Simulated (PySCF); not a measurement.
# doublet [COF2]− at 6 levels

Wanted: a comparison of 6 runs (U-revPBE/aug-cc-pVDZ, UBLYP/aug-cc-pVDZ, UPBE/aug-cc-pVDZ, USVWN5/aug-cc-pVDZ, UTPSS/aug-cc-pVDZ, UCCSD(T)/aug-cc-pVDZ) of doublet [COF2]−. 

Program for the calculation: PySCF 2.14.0.

1 further run of the same task is left out (set aside as unsound or not needed).

### Step 1. The molecule

The species is [COF2]− (4 atoms), meant as a doublet with charge -1. As SMILES of the parent species, `O=C(F)F`. The coordinates come from a PBE0-D4/def2-TZVP relaxation. That shape belongs to the parent species and isn't relaxed for this state.

Bond lengths: O1–C2 1.169 Å, C2–F3 1.309 Å, C2–F4 1.309 Å. Angles: O1–C2–F3 126.1°, O1–C2–F4 126.1°, F3–C2–F4 107.8°.

### Step 2. A single-point energy at U-revPBE/aug-cc-pVDZ (run 1)

The input, input.xyz:

```xyz
4
CF2O
O     -1.242660    -0.157400     0.153910
C     -0.091830    -0.011630     0.011370
F      0.845490    -0.826670     0.424670
F      0.488990     0.995700    -0.589960
```

The input, input.py:

```python
from pyscf import gto, dft

mol = gto.Mole()
mol.atom = 'input.xyz'
mol.charge = -1
mol.spin = 1
mol.basis = 'aug-cc-pvdz'
mol.max_memory = 1860
mol.verbose = 3
mol.build()

calc0 = dft.UKS(mol)
calc0.xc = 'revpbe'
calc0.grids.level = 5
calc0.conv_tol = 1e-10
calc0.kernel()
if not calc0.converged:
    calc0 = calc0.newton().run(calc0.mo_coeff, calc0.mo_occ)

e_tot = calc0.e_tot
print(f'total energy: {e_tot:.8f} hartree')
```

Run with:

```sh
OMP_NUM_THREADS=1 python input.py
```

The log of the run:

```text
WARN: HOMO -0.0438634096682424 >= LUMO -0.0438634096682415

converged SCF energy = -312.92791657074  <S^2> = 0.75011852  2S+1 = 2.0001185
total energy: -312.92791657 hartree
```

Run time: 28 s. Hardware: 1 thread of Arm Neoverse V1, shared host; peak memory 0.46 GiB.

### Step 3. The energy at UBLYP/aug-cc-pVDZ (run 2)

The input, calc.py:

```python
from pyscf import gto, dft

mol = gto.M(
    atom='''
O     -2.348287    -0.297443     0.290848
C     -0.173534    -0.021978     0.021486
F      1.597745    -1.562180     0.802510
F      0.924057     1.881600    -1.114863
''',
    charge=-1,
    max_memory=1860,
    spin=1,
    unit='bohr',
    basis='aug-cc-pvdz',
    verbose=4,
)

mf = dft.UKS(mol, xc='blyp')
mf.grids.level = 5
mf.conv_tol = 1e-10
mf.kernel()
if not mf.converged:
    mf = mf.newton().run(mf.mo_coeff, mf.mo_occ)

e_final = mf.e_tot
print('Final energy', e_final)
```

Run with:

```sh
OMP_NUM_THREADS=1 python calc.py
```

The log of the run:

```text
PySCF version 2.14.0

[INPUT] num. atoms = 4
[INPUT] num. electrons = 33
[INPUT] charge = -1
[INPUT] spin (= nelec alpha-beta = 2S) = 1
[INPUT] symmetry False subgroup None
[INPUT] Mole.unit = bohr
[INPUT] Symbol           X                Y                Z      unit          X                Y                Z       unit  Magmom
[INPUT]  1 O     -1.242659965100  -0.157400057148   0.153910133442 AA   -2.348287000000  -0.297443000000   0.290848000000 Bohr   0.0
[INPUT]  2 C     -0.091830238120  -0.011630256742   0.011369901554 AA   -0.173534000000  -0.021978000000   0.021486000000 Bohr   0.0
[INPUT]  3 F      0.845490242861  -0.826670055355   0.424670003535 AA    1.597745000000  -1.562180000000   0.802510000000 Bohr   0.0
[INPUT]  4 F      0.488989905991   0.995699840067  -0.589960092898 AA    0.924057000000   1.881600000000  -1.114863000000 Bohr   0.0

nuclear repulsion = 120.136420561978
number of shells = 32
number of NR pGTOs = 140
number of NR cGTOs = 92
basis = aug-cc-pvdz
ecp = {}

[... 36 lines left out ...]
WARN: HOMO -0.0428004523972891 >= LUMO -0.0428004523972874
[... 5 lines left out ...]
WARN: HOMO 0.179316140971348 >= LUMO 0.178734972608397
[... 58 lines left out ...]
converged SCF energy = -312.99128834737  <S^2> = 0.75009533  2S+1 = 2.0000953
Final energy -312.9912883473696
```

Wall time 28 s (1 thread of Arm Neoverse V1, shared host); peak memory 0.46 GiB.

Runs 3 to 5 aren't shown in full; the table further down has their settings and results.

### Step 4. The energy at UCCSD(T)/aug-cc-pVDZ (run 6)

The input, calc.py:

```python
from pyscf import gto, cc

mol = gto.Mole()
mol.atom = [
    ('O', (-1.242660, -0.157400, 0.153910)),
    ('C', (-0.091830, -0.011630, 0.011370)),
    ('F', (0.845490, -0.826670, 0.424670)),
    ('F', (0.488990, 0.995700, -0.589960)),
]
mol.basis = 'aug-cc-pvdz'
mol.verbose = 3
mol.charge = -1
mol.spin = 1
mol.max_memory = 1860
mol.build()

myscf = mol.UHF()
myscf.conv_tol = 1e-10
myscf.kernel()
if not myscf.converged:
    myscf = myscf.newton().run(myscf.mo_coeff, myscf.mo_occ)

mycc = cc.CCSD(myscf, frozen=4)
mycc.kernel()
e_t = mycc.ccsd_t()
etot = mycc.e_tot + e_t
print(f'total energy: {etot:.8f} hartree')
```

Run with:

```sh
OMP_NUM_THREADS=1 python calc.py
```

The log of the run:

```text
converged SCF energy = -311.59226080994  <S^2> = 0.75091937  2S+1 = 2.0009192
E(UCCSD) = -312.3295924946812  E_corr = -0.7373316847407347
UCCSD(T) correction = -0.0244042488749116
total energy: -312.35399674 hartree
```

Wall time 5.1 min (1 thread of Arm Neoverse V1, shared host); peak memory 2.6 GiB.

### Step 5. All runs side by side

```
run                 level  integration grid  frozen core orbitals  energy (Eh)  HOMO energy (eV)  LUMO energy (eV)   ⟨S²⟩  wall time
  1  U-revPBE/aug-cc-pVDZ                 5                     –  -312.927917              2.81              3.27  0.750       28 s
  2     UBLYP/aug-cc-pVDZ                 5                     –  -312.991288              2.95              3.40  0.750       28 s
  3      UPBE/aug-cc-pVDZ                 5                     –  -312.723217              2.79              3.27  0.750       28 s
  4    USVWN5/aug-cc-pVDZ                 5                     –  -310.901347              2.73              3.07  0.750       18 s
  5     UTPSS/aug-cc-pVDZ                 5                     –  -313.047451              2.86              3.10  0.750       68 s
  6  UCCSD(T)/aug-cc-pVDZ                 –                     4  -312.353997              1.68              5.29  0.751    5.1 min
```

### Step 6. What came out

| quantity | value |
| --- | --- |
| run 6: total energy | -312.35400 Eh |
| run 6: HOMO energy (Hartree–Fock orbitals) (highest over α and β) | 1.68 eV |
| run 6: LUMO energy (Hartree–Fock orbitals) (lowest over α and β) | 5.29 eV |
| run 6: correlation energy (4 core orbitals frozen) | -761.7 mEh |
| run 6: (T) correction | -24.40 mEh |
| run 6: ⟨S²⟩ of the reference determinant | 0.751 |
| run 6: T1 diagnostic | 0.021 |

In words: Totals of different functionals can't be ranked against each other. In runs 1, 2, 3, 4, 5, 6 the HOMO lies above zero, so the outermost electron may be held by the basis alone. All runs together took 7.9 min, the longest 5.1 min.
